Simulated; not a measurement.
Reactions of C₃H₅NO (`N=C1CCO1`).

Computed with an electronic-structure code on PBE0-D4/def2-TZVP structures; ΔE is electronic, products minus reactants. CCSD(T)/CBS adds triple-zeta CCSD(T) − MP2 to the extrapolated MP2 energy (def2 sets, frozen cores). This one scheme is used for every species, atoms too. DFT in def2-TZVPP. Open shells (•) are unrestricted, without spin–orbit coupling. Spin–orbit coupling would lower the free atoms: a little for C, O. Each species was taken in one conformer, which may not be the lowest.

```csv
reaction,PBE0-D4 (kJ/mol),ωB97X-V (kJ/mol),revPBE-D4 (kJ/mol)
`N=C1CCO1` → `COCC#N`,33,19,30
`N=C1CCO1` → `CCOC#N`,27,18,23
`N=C1CCO1` → `OC1=NCC1`,6,8,10
`N=C1CCO1` → `C1=NCCO1`,-35,-36,-31
`N=C1CCO1` → `NCC=C=O`,18,22,11
`N=C1CCO1` → 3 C• + 5 H• + N• + O•,4211,4182,4209
`N=C1CCO1` → `CC1=NCO1`,28,25,28
`N=C1CCO1` → `CC1=C(O)N1`,229,240,222
`N=C1CCO1` → `CC(O)C#N`,-20,-32,-21
```

Question: Give the CCSD(T)/CBS values in the same order. (An estimate is asked.)

Answer: Computed: 3, 5, 4, -40, 12, 4152, 24, 228, -53 kJ/mol.

Largest T1 diagnostic: 0.014, for `NCC=C=O`.

Wall-clock times of runs on species here: PBE0-D4/def2-TZVP vibrational analysis (9 runs), 64 s to 5.5 min each. They ran on 2 to 4 threads of various AMD EPYC, Arm Neoverse and Intel Xeon processors (where recorded). Some shared hosts; development build.
